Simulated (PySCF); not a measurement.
**CH7AlO (SMILES C[OH+][AlH3-]): levels of theory compared**

Aim: a comparison of 6 runs (HF/STO-3G, HF/3-21G, B3LYP/6-31G*, PBE/6-31+G*, M06-2X/6-31G**, PBE/def2-SVP) of CH7AlO. Input form: a Python script.

Program for the calculation: PySCF 2.14.0.

## 1. The molecule

CH7AlO has 10 atoms, charge 0, and is taken as a singlet. As SMILES, `C[OH+][AlH3-]`. The shape is that of a PBE0-D4/def2-TZVP optimisation.

Bond lengths: C1–O2 1.434 Å, O2–Al3 1.989 Å, C1–H4 1.090 Å, C1–H5 1.091 Å, C1–H6 1.088 Å, O2–H7 0.963 Å, Al3–H8 1.605 Å, Al3–H9 1.597 Å, Al3–H10 1.600 Å. Some angles: C1–O2–Al3 119.2°, C1–O2–H7 111.0°, Al3–O2–H7 112.2°, O2–C1–H4 109.6°, O2–C1–H5 110.6°, O2–C1–H6 106.1°, O2–Al3–H8 99.4°, O2–Al3–H9 99.4°, O2–Al3–H10 96.2°, H4–C1–H5 111.1°.

## 2. Energy and gradient at HF/STO-3G (run 1)

Input file job.py:

```python
import pyscf.grad
from pyscf import gto, scf

mol = gto.M(
    atom='''
C     -1.982323     1.171630    -1.263660
O      0.640617     0.504179    -1.132513
Al     1.942449    -1.210937     1.948119
H     -2.303198     2.398251    -2.887124
H     -3.156976    -0.519675    -1.369107
H     -2.399196     2.194350     0.470920
H      1.179945    -0.322009    -2.660545
H     -0.094864    -3.446105     2.167516
H      1.679778     1.055601     3.924016
H      4.650994    -1.922040     0.807858
''',
    charge=0,
    verbose=4,
    basis='sto-3g',
    unit='bohr',
    max_memory=1860,
)

mf = scf.RHF(mol)
mf.conv_tol = 1e-10
mf.kernel()
if not mf.converged:
    mf = mf.newton().run(mf.mo_coeff, mf.mo_occ)

e_tot = mf.e_tot
print('E = %.10f Eh' % e_tot)
grad = mf.Gradients().kernel()
mf.analyze()
```

On the command line:

```bash
$ OMP_NUM_THREADS=1 python job.py
```

The program printed:

```text
PySCF version 2.14.0

[... 77 lines left out ...]
Nuclear Repulsion Energy =             113.243998749661600
[... 7 lines left out ...]
MO #2   energy= -20.3876110775601  occ= 2
[... 5 lines left out ...]
MO #8   energy= -1.38849261855472  occ= 2
[... 5 lines left out ...]
MO #14  energy= -0.471553475445936 occ= 2
[... 5 lines left out ...]
MO #20  energy= 0.57523426177848   occ= 0
[... 5 lines left out ...]
MO #26  energy= 0.731142216582846  occ= 0
[... 39 lines left out ...]
Dipole moment(X, Y, Z, Debye): -2.41919,  1.27997, -3.93129
```

It took 3.9 s on 1 thread of Intel Xeon at 2.50GHz (Skylake/Cascade Lake), shared host; peak memory 0.12 GiB.

## 3. Energy and forces at HF/3-21G (run 2)

Input file job.py:

```python
from pyscf import gto, scf

mol = gto.Mole()
mol.atom = '''
C   -1.049000   0.620000  -0.668700
O    0.339000   0.266800  -0.599300
Al   1.027900  -0.640800   1.030900
H   -1.218800   1.269100  -1.527800
H   -1.670600  -0.275000  -0.724500
H   -1.269600   1.161200   0.249200
H    0.624400  -0.170400  -1.407900
H   -0.050200  -1.823600   1.147000
H    0.888900   0.558600   2.076500
H    2.461200  -1.017100   0.427500
'''
mol.basis = '3-21g'
mol.verbose = 4
mol.max_memory = 1860
mol.charge = 0
mol.build()

calc0 = scf.RHF(mol)
calc0.conv_tol = 1e-10
calc0.kernel()
if not calc0.converged:
    calc0 = calc0.newton().run(calc0.mo_coeff, calc0.mo_occ)

energy = calc0.e_tot
print('Final energy', energy)
grad = calc0.nuc_grad_method().kernel()
dip = calc0.dip_moment()
pop, q = calc0.mulliken_pop()
```

On the command line:

```bash
$ OMP_NUM_THREADS=1 python job.py
```

The program printed:

```text
PySCF version 2.14.0

[... 64 lines left out ...]
converged SCF energy = -356.739975446482
Final energy -356.7399754464823
[... 11 lines left out ...]
Dipole moment(X, Y, Z, Debye): -3.08088,  1.45106, -4.46491
[... 56 lines left out ...]
charge of    9H =     -0.32252
```

Wall time 3.9 s (1 thread of Intel Xeon at 2.50GHz (Skylake/Cascade Lake), shared host); peak memory 0.12 GiB.

Runs 3 to 5 aren't shown in full; the table further down has their settings and results.

## 4. Energy and forces at PBE/def2-SVP (run 6)

Input file job.py:

```python
import pyscf.grad
from pyscf import gto, dft

mol = gto.M(
    atom='''
C       -1.049000       0.620000      -0.668700
O        0.339000       0.266800      -0.599300
Al       1.027900      -0.640800       1.030900
H       -1.218800       1.269100      -1.527800
H       -1.670600      -0.275000      -0.724500
H       -1.269600       1.161200       0.249200
H        0.624400      -0.170400      -1.407900
H       -0.050200      -1.823600       1.147000
H        0.888900       0.558600       2.076500
H        2.461200      -1.017100       0.427500
''',
    basis='def2-svp',
    verbose=3,
    spin=0,
    max_memory=1860,
)

ks = dft.RKS(mol, xc='pbe')
ks.grids.level = 5
ks.conv_tol = 1e-10
ks.kernel()
if not ks.converged:
    ks = ks.newton().run(ks.mo_coeff, ks.mo_occ)

e_tot = ks.e_tot
print('E = %.10f Eh' % e_tot)
grad = ks.Gradients().kernel()
dip = ks.dip_moment()
pop, q = ks.mulliken_pop()
```

On the command line:

```bash
$ OMP_NUM_THREADS=1 python job.py
```

The program printed:

```text
converged SCF energy = -359.491145859254
[... 9 lines left out ...]
Dipole moment(X, Y, Z, Debye): -2.59116,  1.53565, -4.17837
[... 92 lines left out ...]
charge of    9H =     -0.19041
```

Wall time 59 s (1 thread of Intel Xeon at 2.50GHz (Skylake/Cascade Lake), shared host); peak memory 0.81 GiB.

## 5. All runs side by side

```csv
run,level,integration grid,energy (Eh),dipole moment (D),HOMO energy (eV),LUMO energy (eV),wall time
1,HF/STO-3G,–,-354.312360,4.79,-7.81,11.79,3.9 s
2,HF/3-21G,–,-356.739975,5.62,-10.38,3.42,3.9 s
3,B3LYP/6-31G* (spherical functions),5,-359.954442,5.21,-7.14,-0.18,43 s
4,PBE/6-31+G* (spherical functions),5,-359.635965,5.07,-6.17,-1.42,63 s
5,M06-2X/6-31G** (spherical functions),5,-359.851005,5.24,-8.47,0.73,2 min
6,PBE/def2-SVP,5,-359.491146,5.15,-6.09,-0.85,59 s
```

## 6. Summary of results

| quantity | value |
| --- | --- |
| run 6: total energy | -359.49115 Eh |
| run 6: dipole moment | 5.15 D |
| run 6: HOMO energy | -6.09 eV |
| run 6: LUMO energy | -0.85 eV |
| run 6: HOMO–LUMO gap | 5.23 eV |
| run 6: largest force on an atom | 0.724 eV/Å |

What this shows: The dipole moment (its size) runs from 4.79 D (HF/STO-3G) to 5.62 D (HF/3-21G). The HOMO–LUMO gap runs from 4.75 eV (PBE/6-31+G*) to 19.60 eV (HF/STO-3G). The two ends differ in method and basis. Totals of different functionals can't be ranked against each other. In run 1 the basis is minimal, so the values are rough. All runs together took 4.9 min, the longest 2 min.
